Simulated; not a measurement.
in.yaml

```yaml
crystal:
  periodic: [false, false, false]
  atoms:
    - {symbol: Si, position_ang: [0.000000, 0.000000, 0.000000]}
    - {symbol: B, position_ang: [0.000000, 0.000000, 3.613000]}
basis:
  gaussian: {orbitals: cc-pVDZ}
magnetization: {spin_polarized: true, initial_magnetization: 1}
hamiltonian: {xc: {name: PBE0}}
output: {forces: true, orbitals: {seedname: orbitals}}
```

```sh
$ dft run in.yaml --threads 1 --pin off --events-out ev --progress --plain --max-ram 2393MiB
```

The program prints:

```
318 factors; integrals over basis functions are off by at most 3.5e-4 eV
mean field evaluation 1: about -8539.8684 eV, gradient 5.8e0 eV
mean field evaluation 2: about -8525.9002 eV, gradient 3.1e1 eV
mean field evaluation 4: about -8540.4865 eV, gradient 7.6e-1 eV
mean field evaluation 8: about -8540.4648 eV, gradient 5.6e-2 eV
mean field evaluation 16: about -8540.8941 eV, gradient 2.2e-1 eV
mean field evaluation 32: about -8540.9506 eV, gradient 1.0e-5 eV
mean field evaluation 64: about -8540.8787 eV, gradient 6.7e-6 eV
mean field evaluation 96: about -8540.2240 eV, gradient 4.5e-1 eV
mean field evaluation 128: about -8540.3914 eV, gradient 8.5e-1 eV
mean field evaluation 160: about -8540.6922 eV, gradient 2.6e-1 eV
mean field evaluation 192: about -8540.8936 eV, gradient 3.8e-1 eV
mean field -8540.95060808 eV, -313.8741455826 hartree, gradient 7.4e-8 eV, S^2 1.702225; 17 other end points of the search recorded, 0 dependent functions left out
the calculation of the forces begins
reference -8540.95063047 eV, -313.8741464055 hartree; 10, 9 occupied and 22, 23 virtual orbitals, 318 factors
Total energy: -8540.95063047 eV, -313.8741464055 hartree
Atom 0 at     0.000000     0.000000     0.000000 Å, force    -0.000000     0.000000     0.531388 eV/Å
Atom 1 at     0.000000     0.000000     3.613000 Å, force     0.000000    -0.000000    -0.531388 eV/Å
Dipole moment:     0.000000    -0.004975     0.180418 e Å
```

Forces (eV/Å):
```
Si   0.000  0.000  0.531
B    0.000  0.000 -0.531
```

Ran on 1 thread of Arm Neoverse V1, shared host: 12 s wall, 0.08 GiB peak host memory.
